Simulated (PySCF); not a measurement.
# BCl2 (SMILES Cl[B]Cl): USVWN5/def2-TZVP

Aim: the energy change on altering one bond length of BCl2 at USVWN5/def2-TZVP, from 2 runs. Input form: a Python script.

The results are computed with PySCF 2.14.0.

2 further runs of the same task are left out: 2 set aside as unsound or not needed. Runs told in other sessions of the task aren't counted.

## Step 1: The system as given

BCl2 has 3 atoms, charge 0, and is taken as a doublet. As SMILES, `Cl[B]Cl`. The coordinates come from a PBE0-D4/def2-TZVP relaxation.

Bond lengths: Cl1–B2 1.720 Å, B2–Cl3 1.720 Å. Angles: Cl1–B2–Cl3 125.4°.

## Step 2: The energy at USVWN5/def2-TZVP

The input, job.py:

```python
from pyscf import gto, dft

mol = gto.Mole()
mol.atom = [
    ('Cl', (0.371500, -1.525600, 0.030000)),
    ('B', (-0.463900, -0.050300, -0.256900)),
    ('Cl', (0.081500, 1.511100, 0.213700)),
]
mol.verbose = 3
mol.charge = 0
mol.max_memory = 1860
mol.spin = 1
mol.basis = 'def2-tzvp'
mol.build()

myscf = dft.UKS(mol)
myscf.xc = 'svwn'
myscf.conv_tol = 1e-10
myscf.grids.level = 5
myscf.kernel()
if not myscf.converged:
    myscf = myscf.newton().run(myscf.mo_coeff, myscf.mo_occ)

e_final = myscf.e_tot
print('E = %.10f Eh' % e_final)
```

On the command line:

```sh
$ OMP_NUM_THREADS=1 python job.py
```

Output:

```text
converged SCF energy = -942.046703144566  <S^2> = 0.75253944  2S+1 = 2.0025378
E = -942.0467031446 Eh
```

It took 13 s on 1 thread of Arm Neoverse V1, shared host; peak memory 0.35 GiB.

## Step 3: The distorted shape, same level

The input, mol.xyz:

```xyz
3

Cl     0.098814    -2.306260    -0.205288
B     -0.736586    -0.830960    -0.492188
Cl     0.081500     1.511100     0.213700
```

The input, calc.py:

```python
from pyscf import gto, dft

mol = gto.Mole()
mol.atom = 'mol.xyz'
mol.basis = 'def2-tzvp'
mol.verbose = 4
mol.spin = 1
mol.max_memory = 1860
mol.build()

mf = dft.UKS(mol)
mf.xc = 'svwn'
mf.grids.level = 5
mf.conv_tol = 1e-10
mf.kernel()
if not mf.converged:
    mf = mf.newton().run(mf.mo_coeff, mf.mo_occ)

etot = mf.e_tot
print(f'total energy: {etot:.8f} hartree')
```

On the command line:

```sh
$ OMP_NUM_THREADS=1 python calc.py
```

Output:

```text
PySCF version 2.14.0

[INPUT] num. atoms = 3
[INPUT] num. electrons = 39
[INPUT] charge = 0
[INPUT] spin (= nelec alpha-beta = 2S) = 1
[INPUT] symmetry False subgroup None
[INPUT] Mole.unit = angstrom
[INPUT] Symbol           X                Y                Z      unit          X                Y                Z       unit  Magmom
[INPUT]  1 Cl     0.098814000000  -2.306260000000  -0.205288000000 AA    0.186731397273  -4.358199772039  -0.387938096660 Bohr   0.0
[INPUT]  2 B     -0.736586000000  -0.830960000000  -0.492188000000 AA   -1.391945807189  -1.570286820469  -0.930100521797 Bohr   0.0
[INPUT]  3 Cl     0.081500000000   1.511100000000   0.213700000000 AA    0.154012679152   2.855565146830   0.403834472820 Bohr   0.0

nuclear repulsion = 83.4202539123187
number of shells = 37
number of NR pGTOs = 172
number of NR cGTOs = 105
basis = def2-tzvp
ecp = {}

[... 89 lines left out ...]
converged SCF energy = -941.954519095776  <S^2> = 0.75543061  2S+1 = 2.0054233
total energy: -941.95451910 hartree
```

Run time: 16 s. Hardware: 1 thread of Arm Neoverse V1, shared host; peak memory 0.35 GiB.

## Step 4: Results

Level: USVWN5/def2-TZVP.

| quantity | value |
| --- | --- |
| first shape: total energy | -942.04670 Eh |
| first shape: dipole moment | 0.50 D |
| first shape: HOMO energy (highest over α and β) | -5.06 eV |
| first shape: LUMO energy (lowest over α and β) | -3.45 eV |
| first shape: ⟨S²⟩ | 0.753 |
| distorted shape: total energy | -941.95452 Eh |
| distorted shape: dipole moment | 4.12 D |
| distorted shape: HOMO energy (highest over α and β) | -6.74 eV |
| distorted shape: LUMO energy (lowest over α and β) | -5.59 eV |
| distorted shape: ⟨S²⟩ | 0.755 |
| energy change with the B2–Cl3 bond stretched from 1.720 to 2.579 Å | 2.508 eV |

What this shows: With the B2–Cl3 bond stretched from 1.720 to 2.579 Å the energy rises by 2.51 eV (58 kcal/mol). The first shape isn't relaxed at this level, so the change isn't measured from a minimum. Mulliken charges (distorted shape) run from -0.27 on Cl3 to +0.15 on B2.
